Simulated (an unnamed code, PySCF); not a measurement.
Species: CH7Si2, net charge 0, doublet state. It need not be the lowest isomer of its formula. SMILES: C[SiH][SiH3]
Geometry: optimised at B3LYP-D3(BJ)/def2-TZVP (unnamed code).


Wanted: enthalpy of formation at 298 K (from the atomisation energy, B3LYP-D3(BJ)/def2-TZVP harmonic zero-point and thermal terms from PySCF, and the atoms' enthalpies of formation in the G2/97 table, which holds older values for B and Si; no spin-orbit terms, and no core term in the frozen-core levels), in kcal/mol. Valence correlation only, unless marked. Open shells are spin-unrestricted. Spin-orbit coupling is left out. No relativistic terms. The coupled-cluster limit lacks core correlation, which all-electron functionals hold. CBS(X,Y): correlation extrapolated as X^-3; Hartree-Fock from the larger set. [CCSD(T)-MP2]/basis is that difference in the basis named.

```
level                                                                 program  enthalpy of formation at 298 K (kcal/mol)  minus last row
-------------------------------------------------------------  --------------  -----------------------------------------  --------------
HF/aug-cc-pV(D+d)Z                                                    unnamed                                      218.8           180.7
PBE-D3(BJ)/def2-TZVPD                                         unnamed + dftd3                                       39.3             1.2
B3LYP-D3(BJ)/def2-TZVPD                                       unnamed + dftd3                                       36.1            -2.0
LC-wPBE-D3(BJ)/def2-TZVPD                                     unnamed + dftd3                                       39.6             1.5
LC-wPBE-D4/def2-TZVPD                                         unnamed + dftd4                                       39.3             1.2
B2GP-PLYP-D3(BJ)/def2-TZVPD                                   unnamed + dftd3                                       48.5            10.4
MP2/6-31G                                                             unnamed                                      182.1           144.0
RI-MP2/aug-cc-pV(Q+d)Z                                                unnamed                                       49.0            10.9
RI-MP2/CBS(cc-pV(T+d)Z,cc-pV(Q+d)Z)                                   unnamed                                       43.4             5.3
CCSD/aug-cc-pV(T+d)Z                                                  unnamed                                       59.0            20.9
CCSD/aug-cc-pV(Q+d)Z                                                  unnamed                                       50.4            12.3
CCSD/cc-pV(Q+d)Z                                                      unnamed                                       51.6            13.5
CCSD(T)/cc-pV(D+d)Z                                                   unnamed                                       93.4            55.3
RI-MP2/CBS(cc-pV(T+d)Z,cc-pV(Q+d)Z)+[CCSD(T)-MP2]/cc-pV(Q+d)Z         unnamed                                       37.9            -0.2
CCSD(T)/CBS(aug-cc-pV(T+d)Z,aug-cc-pV(Q+d)Z)                          unnamed                                       38.1             0.0
```
